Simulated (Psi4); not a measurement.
**[OF2]+ (SMILES F[O+]F) at USCAN/def2-TZVP (sweep point 6)**

What is the vertical ionisation energy of [OF2]+ at USCAN/def2-TZVP (sweep point 6)? 

The calculation is run with Psi4 1.11.

4 further runs of the same task are left out: 4 set aside as unsound or not needed.

## Step 1: The system as given

[OF2]+ has 3 atoms, charge +1, and is taken as a doublet. As SMILES, `F[O+]F`. Geometry: relaxed at PBE0-D4/def2-TZVP.

Bond lengths: F1–O2 1.297 Å, O2–F3 1.297 Å. Angles: F1–O2–F3 108.0°.

## Step 2: A single-point energy at USCAN/def2-TZVP (sweep point 6)

input.dat reads:

```
memory 1.6 GB

molecule molecule1 {
  1 2
  F      0.920200    -0.309010     0.473410
  O      0.000640     0.505210     0.055670
  F     -0.920840    -0.196190    -0.529090
  symmetry c1
}

set basis def2-TZVP
set reference uks
set puream true
set scf_type pk
set dft_radial_points 99
set dft_spherical_points 590
set maxiter 100

result, w = energy("scan", return_wfn=True)
print_variables()
```

On the command line:

```sh
psi4 input.dat output.dat -n 1
```

output.dat:

```text
Psi4 1.11 release

   => Loading Basis Set <=

    Name: DEF2-TZVP
    Role: ORBITAL
    Keyword: BASIS

         ---------------------------------------------------------
                                   SCF
                              UKS Reference
                        1 Threads,   1525 MiB Core
         ---------------------------------------------------------

  ==> Geometry <==

    Molecular point group: c1
    Full point group: Cs

    Geometry (in Angstrom), charge = 1, multiplicity = 2:

       Center              X                  Y                   Z               Mass
    ------------   -----------------  -----------------  -----------------  -----------------
         F            1.035939202997    -0.282198024353     0.000000000000    18.998403162730
         O            0.028963170185     0.535757218275     0.000000000000    15.994914619570
         F           -1.060323538368    -0.168860461443    -0.000000000000    18.998403162730

  Running in c1 symmetry.

  Rotational constants: A =      2.57651  B =      0.40267  C =      0.34825 [cm^-1]
  Rotational constants: A =  77241.68809  B =  12071.77115  C =  10440.12839 [MHz]
  Nuclear repulsion =   79.155290775448890

  Charge       = 1
  Multiplicity = 2
  Electrons    = 25
  Nalpha       = 13
  Nbeta        = 12

  ==> Algorithm <==

  SCF Algorithm Type is PK.
  DIIS enabled.
  MOM disabled.
  Fractional occupation disabled.
  Guess Type is SAD.
  Energy threshold   = 1.00e-06
  Density threshold  = 1.00e-06
  Integral threshold = 1.00e-12

  ==> Primary Basis <==

  Basis Set: DEF2-TZVP
    Blend: DEF2-TZVP
    Number of shells: 33
    Number of basis functions: 93
    Number of Cartesian functions: 108
    Spherical Harmonics?: true
    Max angular momentum: 3

  ==> DFT Potential <==

   => LibXC <=

    Version 7.1.2

   => Composite Functional: SCAN <=

    Deriv               =              1
    GGA                 =           TRUE
    Meta                =           TRUE

    Exchange Hybrid     =          FALSE
    MP2 Hybrid          =          FALSE

   => Exchange Functionals <=

    1.0000   XC_MGGA_X_SCAN

   => Correlation Functionals <=

    1.0000   XC_MGGA_C_SCAN

   => LibXC Density Thresholds  <==

    XC_MGGA_C_SCAN:  1.00E-15
    XC_MGGA_X_SCAN:  1.00E-15

   => Molecular Quadrature <=

    Radial Scheme          =       TREUTLER
    Pruning Scheme         =           NONE
    Nuclear Scheme         =       TREUTLER

    Blocking Scheme        =         OCTREE
    BS radius alpha        =              1
    Pruning alpha          =              1
    Radial Points          =             99
    Spherical Points       =            590
    Total Points           =         168525
    Total Blocks           =           1303
    Max Points             =            256
    Max Functions          =             91
    Weights Tolerance      =       1.00E-15

  ==> Integral Setup <==

  Using in-core PK algorithm.
   Calculation information:
      Number of atoms:                   3
      Number of AO shells:              33
      Number of primitives:             60
      Number of atomic orbitals:       108
      Number of basis functions:        93

      Integral cutoff                 1.00e-12
      Number of threads:                 1

  Performing in-core PK
  Using 19110012 doubles for integral storage.
  We computed 147239 shell quartets total.
  Whereas there are 157641 unique shell quartets.

  ==> DiskJK: Disk-Based J/K Matrices <==

    J tasked:                  Yes
    K tasked:                   No
    wK tasked:                  No
    Memory [MiB]:              570
    Schwarz Cutoff:          1E-12

  Cached 50.0% of DFT collocation blocks in 0.475 [GiB].

  Minimum eigenvalue in the overlap matrix is 4.5627218646E-03.
  Reciprocal condition number of the overlap matrix is 9.6071591441E-04.
    Using symmetric orthogonalization.

  ==> Pre-Iterations <==

  SCF Guess: Superposition of Atomic Densities via on-the-fly atomic UHF (no occupation information).

   -------------------------
    Irrep   Nso     Nmo
   -------------------------
     A         93      93
   -------------------------
    Total      93      93
   -------------------------

  ==> Iterations <==

                        Total Energy        Delta E     RMS |[F,P]|

   @UKS iter SAD:  -274.62951471029521   -2.74630e+02   0.00000e+00
   @UKS iter   1:  -274.17517566473430    4.54339e-01   4.78759e-03 ADIIS/DIIS
   @UKS iter   2:  -273.93953994038452    2.35636e-01   1.05710e-02 ADIIS/DIIS
   @UKS iter   3:  -274.22697021873790   -2.87430e-01   2.48225e-03 ADIIS/DIIS
   @UKS iter   4:  -274.24218453697881   -1.52143e-02   3.09784e-04 ADIIS/DIIS
   @UKS iter   5:  -274.24241118479813   -2.26648e-04   5.81761e-05 DIIS
   @UKS iter   6:  -274.24242024058350   -9.05579e-06   2.51251e-05 DIIS
   @UKS iter   7:  -274.24242194577596   -1.70519e-06   1.49094e-05 DIIS
   @UKS iter   8:  -274.24242227074217   -3.24966e-07   1.19792e-05 DIIS
   @UKS iter   9:  -274.24242281361182   -5.42870e-07   1.40309e-06 DIIS
   @UKS iter  10:  -274.24242283906278   -2.54510e-08   4.91327e-07 DIIS
  Energy and wave function converged.

  ==> Post-Iterations <==

   Electrons on quadrature grid:
      Nalpha   =   13.0000000481 ; deviation = 4.814e-08
      Nbeta    =   12.0000000054 ; deviation = 5.371e-09
      Ntotal   =   25.0000000535 ; deviation = 5.351e-08

   @Spin Contamination Metric:   3.239323657E-03
   @S^2 Expected:                7.500000000E-01
   @S^2 Observed:                7.532393237E-01
   @S   Expected:                5.000000000E-01
   @S   Observed:                5.000000000E-01

    Orbital Energies [Eh]
    ---------------------

    Alpha Occupied:

       1A    -24.993536     2A    -24.993533     3A    -19.661236
       4A     -1.793457     5A     -1.631061     6A     -1.304773
       7A     -1.024297     8A     -0.983655     9A     -0.966458
      10A     -0.832984    11A     -0.794491    12A     -0.793558
      13A     -0.724328

    Alpha Virtual:

      14A     -0.474105    15A     -0.421429    16A      0.042664
      17A      0.102664    18A      0.103605    19A      0.114241
      20A      0.255250    21A      0.264731    22A      0.296157
      23A      0.299318    24A      0.318995    25A      0.422389
      26A      0.535469    27A      0.661098    28A      0.897239
      29A      0.913378    30A      0.914704    31A      1.354004
      32A      1.385400    33A      1.530936    34A      1.561567
      35A      1.614666    36A      1.670948    37A      1.811471
      38A      1.819437    39A      1.990181    40A      2.070746
      41A      2.104369    42A      2.156377    43A      2.230363
      44A      2.341224    45A      2.473675    46A      2.579283
      47A      2.758401    48A      2.810373    49A      2.821258
      50A      3.002430    51A      3.186286    52A      3.296565
      53A      4.037788    54A      4.058522    55A      4.557888
      56A      4.619402    57A      4.712156    58A      4.718357
      59A      4.792019    60A      5.242372    61A      5.454914
      62A      5.756711    63A      5.828615    64A      5.934240
      65A      6.246262    66A      6.454217    67A      6.521421
      68A      6.524284    69A      6.524357    70A      6.525740
      71A      6.544446    72A      6.647232    73A      6.685829
      74A      6.717337    75A      7.068650    76A      7.086401
      77A      7.224880    78A      7.282006    79A      7.868149
      80A      7.874018    81A      7.882033    82A      7.885086
      83A      8.091498    84A      8.143607    85A      8.384334
      86A      8.399352    87A      8.400375    88A      8.557002
      89A      9.453350    90A      9.556626    91A     42.688816
      92A     56.585497    93A     56.591818

    Beta Occupied:

       1A    -24.987001     2A    -24.986998     3A    -19.639138
       4A     -1.777995     5A     -1.619397     6A     -1.269286
       7A     -1.016409     8A     -0.952384     9A     -0.907830
      10A     -0.788808    11A     -0.784130    12A     -0.780532

    Beta Virtual:

      13A     -0.626747    14A     -0.445126    15A     -0.402829
      16A      0.048448    17A      0.109865    18A      0.124322
      19A      0.125255    20A      0.260586    21A      0.269826
      22A      0.302521    23A      0.310444    24A      0.334219
      25A      0.426439    26A      0.545056    27A      0.669180
      28A      0.927729    29A      0.935476    30A      0.950695
      31A      1.397346    32A      1.402966    33A      1.554507
      34A      1.582560    35A      1.649785    36A      1.692313
      37A      1.822102    38A      1.894512    39A      2.006937
      40A      2.111764    41A      2.121391    42A      2.200057
      43A      2.315137    44A      2.354472    45A      2.510820
      46A      2.601785    47A      2.813706    48A      2.819051
      49A      2.886406    50A      3.013321    51A      3.201737
      52A      3.315424    53A      4.078963    54A      4.132416
      55A      4.642958    56A      4.699419    57A      4.777905
      58A      4.821089    59A      4.830006    60A      5.297160
      61A      5.545701    62A      5.877400    63A      5.964946
      64A      5.996085    65A      6.318449    66A      6.485824
      67A      6.566887    68A      6.567837    69A      6.569643
      70A      6.569973    71A      6.583190    72A      6.688255
      73A      6.727293    74A      6.758008    75A      7.094415
      76A      7.162744    77A      7.299437    78A      7.310603
      79A      7.904192    80A      7.919876    81A      7.930993
      82A      7.935621    83A      8.148807    84A      8.181470
      85A      8.409966    86A      8.445795    87A      8.459983
      88A      8.567790    89A      9.495559    90A      9.612280
      91A     42.688695    92A     56.592444    93A     56.598974

    Final Occupation by Irrep:
              A
    DOCC [    12 ]
    SOCC [     1 ]
    NA   [    13 ]
    NB   [    12 ]

  @UKS Final Energy:  -274.24242283906278

   => Energetics <=

    Nuclear Repulsion Energy =             79.1552907754488899
    One-Electron Energy =                -528.1550731507467162
    Two-Electron Energy =                 203.6093245939907774
    DFT Exchange-Correlation Energy =     -28.8519650577557201
    Empirical Dispersion Energy =           0.0000000000000000
    VV10 Nonlocal Energy =                  0.0000000000000000
    Total Energy =                       -274.2424228390627832

  UHF NO Occupations:
  HONO-2 :   11  A 1.9995013
  HONO-1 :   12  A 1.9993068
  HONO-0 :   13  A 1.0000000
  LUNO+0 :   14  A 0.0006932
  LUNO+1 :   15  A 0.0004987
  LUNO+2 :   16  A 0.0001813
  LUNO+3 :   17  A 0.0000870

Computation Completed

Properties will be evaluated at   0.000000,   0.000000,   0.000000 [a0]

Properties computed using the SCF density matrix

 Multipole Moments:

 ------------------------------------------------------------------------------------
     Multipole            Electronic (a.u.)      Nuclear  (a.u.)        Total (a.u.)
 ------------------------------------------------------------------------------------

 L = 1.  Multiply by 2.5417464519 to convert [e a0] to [Debye]
 Dipole X            :         -0.0118414            0.0231422            0.0113009
 Dipole Y            :         -0.2188552            0.4280823            0.2092270
 Dipole Z            :         -0.0000000            0.0000000           -0.0000000
 Magnitude           :                                                    0.2095320

 ------------------------------------------------------------------------------------

	total time  =         21 seconds =       0.35 minutes

  Variable Map:
  ----------------------------------------------------------------------------
  "CURRENT ENERGY"              =>    -274.242422839063
  "CURRENT REFERENCE ENERGY"    =>    -274.242422839063
  "DD SOLVATION ENERGY"         =>       0.000000000000
  "DFT FUNCTIONAL TOTAL ENERGY" =>    -274.242422839063
  "DFT TOTAL ENERGY"            =>    -274.242422839063
  "DFT VV10 ENERGY"             =>       0.000000000000
  "DFT XC ENERGY"               =>     -28.851965057756
  "GRID ELECTRONS ALPHA"        =>      13.000000048141
  "GRID ELECTRONS BETA"         =>      12.000000005371
  "GRID ELECTRONS TOTAL"        =>      25.000000053512
  "NUCLEAR REPULSION ENERGY"    =>      79.155290775449
  "ONE-ELECTRON ENERGY"         =>    -528.155073150747
  "PCM POLARIZATION ENERGY"     =>       0.000000000000
  "PE ENERGY"                   =>       0.000000000000
  "SCF ITERATION ENERGY"        =>    -274.242422839063
  "SCF ITERATIONS"              =>      10.000000000000
  "SCF TOTAL ENERGY"            =>    -274.242422839063
  "TWO-ELECTRON ENERGY"         =>     203.609324593991
  "XC GRID RADIAL POINTS"       =>      99.000000000000
  "XC GRID SPHERICAL POINTS"    =>     590.000000000000
  "XC GRID TOTAL POINTS"        =>  168525.000000000000

  Array Variable Map:
  ----------------------------------------------------------------------------
  "CURRENT DIPOLE"              =>       0.011300883858 ... -0.000000000000 1 by 3
  "SCF DIPOLE"                  =>       0.011300883858 ... -0.000000000000 1 by 3
  "SCF TOTAL ENERGIES"          =>    -274.629514710295 ... -274.242422839063 1 by 11

    Psi4 run time: 0:00:21.35
```

Wall time 23 s (1 thread of Intel Xeon at 2.70GHz, shared host); peak memory 0.84 GiB.

(Part 1 of 2 ends here.)
